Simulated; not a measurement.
# [CHO2]− (formate(1-)) at PBE-QIDH/cc-pVTZ

Aim: the vertical singlet–triplet gap of [CHO2]− (formate(1-)) at PBE-QIDH/cc-pVTZ, from 2 runs. 

Program for the calculation: unnamed code.

### Step 1. The structure to begin with

[CHO2]− has 4 atoms, charge -1, and is taken as a singlet. SMILES: `O=C[O-]`. Geometry: relaxed at PBE0-D4/def2-TZVPD.

Bond lengths: O1–C2 1.246 Å, C2–O3 1.246 Å, C2–H4 1.139 Å. Angles: O1–C2–O3 130.4°, O1–C2–H4 114.8°, O3–C2–H4 114.8°.

### Step 2. A single-point energy at PBE-QIDH/cc-pVTZ

Contents of job.yaml:

```yaml
crystal:
  periodic: [false, false, false]
  atoms:
    - symbol: O
      position_ang: [-1.183780, 0.021190, 0.418310]
    - symbol: C
      position_ang: [-0.008510, -0.020630, 0.007780]
    - symbol: O
      position_ang: [0.790720, -0.973690, -0.058790]
    - symbol: H
      position_ang: [0.401570, 0.973130, -0.367300]
basis:
  gaussian:
    orbitals: cc-pVTZ
total_charge: -1
hamiltonian:
  xc: {name: PBE-QIDH}
correlation:
  frozen_orbitals: {C: 1, H: 0, O: 1}
accuracy: high
output:
  orbitals: {seedname: orbitals}
```

Run with:

```sh
$ dft run job.yaml --threads 1 --pin off --max-ram 3480MiB --events-out events.jsonl --progress --plain --runs-dir runs
```

Standard output:

```text
Warning: RAYON_NUM_THREADS=1 ignored (pool sized by the plan → 1); use --threads N
Functional definition: PBE-QIDH
  name "PBE-QIDH"
  parameter a = 3^(-1/3)
  parameter c = 1/3
  exchange = (1 - a)*pbe_x + a*exact_x
  correlation = (1 - c)*pbe_c + c*(mp2_os + mp2_ss)
1745 factors; integrals over basis functions are off by at most 3.1e-9 eV
mean field evaluation 1: about -5135.9637 eV, gradient 2.6e1 eV
mean field evaluation 2: about -5135.9642 eV, gradient 2.6e1 eV
mean field evaluation 4: about -5137.2933 eV, gradient 2.5e0 eV
mean field evaluation 8: about -5137.3064 eV, gradient 2.4e-2 eV
mean field evaluation 16: about -5137.3064 eV, gradient 3.6e-6 eV
mean field -5137.30639521 eV, -188.7925278328 hartree, gradient 7.1e-8 eV, S^2 0.000000; 0 other end points of the search recorded, 0 dependent functions left out
3 core orbitals not correlated: weight in the atoms' cores, before any rotation towards them, 1.000 or more for the frozen orbitals, at most 0.000 for the correlated occupied ones
reference -5137.30639584 eV, -188.7925278559 hartree; 9, 9 occupied and 92, 92 virtual orbitals, 1745 factors
second order -19.52590409 eV of doubles, -0.00000000 eV of singles
Total energy: -5143.81503054 eV, -189.0317157694 hartree
```

Run time: 5.1 s. Hardware: 1 thread of Arm Neoverse V2, shared host; peak memory 0.24 GiB.

### Step 3. The triplet at the same level

Contents of job.yaml:

```yaml
crystal:
  periodic: [false, false, false]
  atoms:
    - {symbol: O, position_ang: [-1.183780, 0.021190, 0.418310]}
    - {symbol: C, position_ang: [-0.008510, -0.020630, 0.007780]}
    - {symbol: O, position_ang: [0.790720, -0.973690, -0.058790]}
    - {symbol: H, position_ang: [0.401570, 0.973130, -0.367300]}
basis:
  gaussian:
    orbitals: cc-pVTZ
total_charge: -1
magnetization:
  spin_polarized: true
  initial_magnetization: 2
hamiltonian:
  xc: {name: PBE-QIDH}
correlation:
  frozen_orbitals: {C: 1, H: 0, O: 1}
accuracy: high
output:
  orbitals: {seedname: orbitals}
```

Run with:

```sh
$ dft run job.yaml --threads 1 --pin off --max-ram 3480MiB --events-out events.jsonl --progress --plain --runs-dir runs
```

Standard output:

```text
Warning: RAYON_NUM_THREADS=1 ignored (pool sized by the plan → 1); use --threads N
[... 6 set-up lines as earlier in the session ...]
1745 factors; integrals over basis functions are off by at most 3.1e-9 eV
mean field evaluation 1: about -5130.3912 eV, gradient 1.3e1 eV
mean field evaluation 2: about -5130.5558 eV, gradient 1.3e1 eV
mean field evaluation 4: about -5131.3737 eV, gradient 2.2e0 eV
mean field evaluation 8: about -5131.4042 eV, gradient 3.2e-1 eV
mean field evaluation 16: about -5131.4057 eV, gradient 2.8e-3 eV
mean field evaluation 32: about -5131.8847 eV, gradient 3.3e-1 eV
mean field evaluation 64: about -5131.8805 eV, gradient 6.5e-1 eV
mean field -5132.02880367 eV, -188.5985799207 hartree, gradient 3.7e-8 eV, S^2 2.017383; 8 other end points of the search recorded, 0 dependent functions left out
3 core orbitals not correlated: weight in the atoms' cores, before any rotation towards them, 1.000 or more for the frozen orbitals, at most 0.000 for the correlated occupied ones
reference -5132.02880432 eV, -188.5985799446 hartree; 10, 8 occupied and 91, 93 virtual orbitals, 1745 factors
second order -17.81901078 eV of doubles, -0.00000000 eV of singles
Total energy: -5137.96847458 eV, -188.8168588006 hartree
```

Run time: 26 s. Hardware: 1 thread of Arm Neoverse V2, shared host; peak memory 0.32 GiB.

### Step 4. What came out

At PBE-QIDH/cc-pVTZ, 3 core orbitals frozen:

| quantity | value |
| --- | --- |
| singlet: total energy | -189.03172 Eh |
| singlet: HOMO energy (SCF part's orbitals) | -3.28 eV |
| singlet: LUMO energy (SCF part's orbitals) | 8.90 eV |
| singlet: HOMO–LUMO gap (to an unbound level, set by the basis) | 12.18 eV |
| triplet: total energy | -188.81686 Eh |
| triplet: HOMO energy (SCF part's orbitals) (highest over α and β) | 2.38 eV |
| triplet: LUMO energy (SCF part's orbitals) (lowest over α and β) | 5.23 eV |
| triplet: ⟨S²⟩ | 2.017 |
| vertical energy of the triplet above the singlet | 5.847 eV |

**Reading.** At this shape the triplet lies 5.85 eV (564 kJ/mol) above the singlet. For an anion a state so high probably lies above electron detachment. The HOMO (triplet) lies at positive energy, 2.38 eV; only total energies tell whether the electron is bound.
